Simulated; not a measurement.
in.yaml

```yaml
crystal:
  periodic: [false, false, false]
  atoms:
    - {symbol: C, position_ang: [0.000000, 0.000000, -2.044467]}
    - {symbol: O, position_ang: [0.000000, 0.000000, -0.896767]}
    - {symbol: S, position_ang: [0.000000, 0.000000, 2.941233]}
basis:
  gaussian: {orbitals: cc-pVDZ}
correlation: {active_space: {window: {electrons: 2, orbitals: 2}, places: [1, 2]}}
scf: {lower_state_search: off}
```

```sh
$ dft run in.yaml --threads 1 --pin off --events-out ev --progress --plain --max-ram 2393MiB
```

Problem. How does this run end?

Solution. Refused. The input was made wrong on purpose (two definitions of the active space), so the run isn't a sound calculation of what was asked.
```
Error: invalid value for `correlation.active_space`: name one of window, places and ras
```

The run behind this (3 atoms in its input) lasted 0.03 s of wall time on one thread of Arm Neoverse V1. The host was shared, and the program was a development build.
